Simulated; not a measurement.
A first try at a geometry optimisation of C₆H₅ (charge -1), SMILES [C-]#CC(C)C#C, using the program's Python interface.

`c6h5_opt.py`:
```python
"""Geometry optimisation of C6H5(-)."""

import itertools
import logging
import sys

import dft as az
from ase import Atoms
from ase.data import atomic_numbers, covalent_radii
import numpy as np

logging.basicConfig(stream=sys.stdout, format="%(levelname)s:%(name)s:%(message)s")
logger = logging.getLogger("run")
logger.setLevel(logging.INFO)

atoms = Atoms(["C", "C", "C", "C", "C", "C", "H", "H", "H", "H", "H"], positions=[
    (2.9417, 1.1891, -0.3295),
    (1.4962, 0.6486, -0.4102),
    (0.1231, 0.1186, -0.5033),
    (0.1043, -1.3564, -0.1036),
    (-0.8362, 0.8796, 0.3223),
    (-1.6186, 1.4995, 0.9909),
    (-0.1982, 0.1875, -1.5504),
    (0.7813, -1.9439, -0.7344),
    (0.4175, -1.4963, 0.9384),
    (-0.9018, -1.779, -0.2062),
    (-2.3092, 2.0527, 1.586),
])
c6h5 = az.Crystal.molecule_from_ase(atoms)

setup = (
    c6h5.calculation()
    .basis(gaussian="cc-pVDZ")
    .functional("HF")
    .charge(-1)
)
symbols = [site.symbol for site in c6h5.cartesian_sites]
start = np.array([site.position_ang for site in c6h5.cartesian_sites], dtype=float)
def progress(event):
    if event["event"] == "relax_step":
        row = event["data"]
        logger.info(f"step {row['step']:3d}  E = {row['lagrangian_ev']:.6f} eV  largest force component {row['allowed_force_max_ev_ang']:.4f} eV/A")


summary = setup.relax(force_tolerance=0.005, max_steps=30).session().execute(on_event=progress).report
end = np.array(summary["positions_ang"])

for key in ("converged", "free_energy_ev", "reference_energy_ev", "n_frozen", "n_occupied", "n_virtual"):
    logger.info(f"{key:22s} {summary[key]}")

# pairs closer than 1.2 times the sum of covalent radii, before or after
radius = [covalent_radii[atomic_numbers[s]] for s in symbols]
span = lambda where, i, j: np.linalg.norm(where[i] - where[j])
bonded = [(i, j) for i, j in itertools.combinations(range(len(symbols)), 2) if min(span(start, i, j), span(end, i, j)) < 1.2 * (radius[i] + radius[j])]
logger.info("pair        before    after (A)")
for i, j in bonded:
    print(f"{symbols[i]}{i}-{symbols[j]}{j}".ljust(10), f"{span(start, i, j):8.4f} {span(end, i, j):8.4f}")
```

```console
$ python c6h5_opt.py
Traceback (most recent call last):
  File "c6h5_opt.py", line 45, in <module>
    summary = setup.relax(force_tolerance=0.005, max_steps=30).session().execute(on_event=progress).report
              ^^^^^^^^^^^^^^^^^^^^^^^^^^^^^^^^^^^^^^^^^^^^^^^^^^^^^^^^^^^^^^^^^^
AttributeError: 'dft.Session' object has no attribute 'execute'
$ echo $?
1
```

Why does it end like this?

The fault: a session has to be planned before it's executed. The cap on steps that the faulty run carried goes too. The correction:

```diff
--- before
+++ after
@@ -44,3 +44,3 @@
 
-summary = setup.relax(force_tolerance=0.005, max_steps=30).session().execute(on_event=progress).report
+summary = setup.relax(force_tolerance=0.005).session().plan().execute(on_event=progress).report
 end = np.array(summary["positions_ang"])
```

After the fix:

```console
$ python c6h5_opt.py
INFO:run:step   1  E = -6254.560332 eV  largest force component 13.2243 eV/A
INFO:run:step   2  E = -6257.393881 eV  largest force component 2.4941 eV/A
INFO:run:step   3  E = -6257.430396 eV  largest force component 2.2145 eV/A
INFO:run:step   4  E = -6257.459980 eV  largest force component 0.0821 eV/A
INFO:run:step   5  E = -6257.460636 eV  largest force component 0.0634 eV/A
INFO:run:step   6  E = -6257.461682 eV  largest force component 0.0131 eV/A
INFO:run:step   7  E = -6257.461716 eV  largest force component 0.0084 eV/A
INFO:run:step   8  E = -6257.461727 eV  largest force component 0.0021 eV/A
INFO:run:converged              True
INFO:run:free_energy_ev         -6257.461727335622
INFO:run:reference_energy_ev    -6257.461727335622
INFO:run:n_frozen               0
INFO:run:n_occupied             [21, 21]
INFO:run:n_virtual              [88, 88]
INFO:run:pair        before    after (A)
C0-C1        1.5454   1.2323
C1-C2        1.4748   1.4753
C2-C3        1.5283   1.5404
C2-C4        1.4768   1.4893
C2-H6        1.0975   1.0980
C3-H7        1.0961   1.0909
C3-H8        1.0970   1.0912
C3-H9        1.0961   1.0961
C4-C5        1.2014   1.1967
C5-H10       1.0664   1.0621
```

What to keep in mind:
- Total energies depend on the basis set; only differences at equal settings carry meaning.
- The end point is the stationary point reached from this start; no frequency run checks that it is a minimum, and the basis set is modest.
- Anions want diffuse functions, which this basis lacks.
- Hardware and time: 21 s on 1 thread of Intel(R) Xeon(R) Platinum 8488C (Sapphire Rapids), on a shared host, peak memory 0.29 GiB.

(Lines on the test bed's own set-up are left out of the output.)
